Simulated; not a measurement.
A nudged elastic band was laid between two geometries of BFH2 + H3P (8 atoms, charge 0, multiplicity 1).

The calculation used RKS B3LYP-D4/def2-SVP.

```yaml
movable_images: 7
climbing_image: yes
spring: 5.0 eV/Å²
optimiser: quadratic models (default)
start_path: through a guess of the saddle point
force_threshold: 0.05 eV/Å
iteration_limit: 60
end_points: relaxed
```

First end point:

```xyz
8
Properties=species:S:1:pos:R:3
B 0.009 0.380 -0.055
H -0.224 0.784 1.059
H 1.118 0.263 -0.518
F -1.018 0.079 -0.830
P 0.230 -3.016 1.110
H -0.727 -2.602 0.133
H 1.334 -2.478 0.380
H 0.062 -1.833 1.898
```

Last end point:

```xyz
8
Properties=species:S:1:pos:R:3
B 0.273 -0.742 -0.301
H -0.681 0.799 2.200
H 1.278 -0.078 -0.411
F -0.886 -0.159 -0.573
P 0.321 -2.530 0.395
H -0.706 -3.102 -0.409
H 1.430 -2.978 -0.377
H -0.244 0.369 2.652
```

**Question.** Which bonds break or form, and what moves?

**Answer.** Bonds broken: B1–H2, P5–H8. Bonds formed: B1–P5, H2–H8. BFH2 + H3P becomes BFH3P + H2.

**Question.** Give the energies along the band, and the barrier.

**Answer.** The run converged. The highest image is number 4 of 0 to 8, 27.7 kcal/mol above the first end and 25.0 kcal/mol above the last; the last end lies 2.7 kcal/mol above the first. A vibrational analysis at the climbing image gives one clearly imaginary mode, 958i cm⁻¹: a first-order saddle point. The orbitals stay closed-shell, which can raise the energy where a bond breaks towards radicals; this wasn't checked here.

| image | path coordinate (Å) | energy (kcal/mol) | B1–H2 (Å) | P5–H8 (Å) | B1–P5 (Å) |
| --- | --- | --- | --- | --- | --- |
| 0 | 0.00 | 0.0 | 1.21 | 1.43 | 3.60 |
| 1 | 0.59 | 0.1 | 1.21 | 1.43 | 3.51 |
| 2 | 1.19 | 1.4 | 1.21 | 1.44 | 3.16 |
| 3 | 1.78 | 10.1 | 1.22 | 1.50 | 2.65 |
| 4 | 2.38 | 27.7 | 1.32 | 1.83 | 2.21 |
| 5 | 3.02 | 14.0 | 1.78 | 2.32 | 1.97 |
| 6 | 3.67 | 6.2 | 2.32 | 2.74 | 1.94 |
| 7 | 4.31 | 3.3 | 2.75 | 3.13 | 1.92 |
| 8 | 4.95 | 2.7 | 3.09 | 3.72 | 1.92 |

**Question.** What is the geometry of the highest image?

**Answer.** 
```xyz
8
Properties=species:S:1:pos:R:3
B 0.112 -0.293 0.210
H -0.273 0.369 1.280
H 1.250 0.066 0.066
F -0.814 -0.223 -0.779
P 0.391 -2.362 0.939
H -0.821 -2.770 0.307
H 1.179 -2.504 -0.237
H -0.240 -0.706 1.392
```

**Question.** What are the harmonic wavenumbers there?

**Answer.** 958i, 30, 243, 475, 682, 702, 755, 879, 1039, 1086, 1145, 1216, 1263, 2110, 2196, 2404, 2421, 2636 cm⁻¹.

The band took 32 iterations and of the order of 7 core-minutes.

The run took 7 min on 1 thread of Arm Neoverse V1 (shared host), peak memory 0.13 GiB.
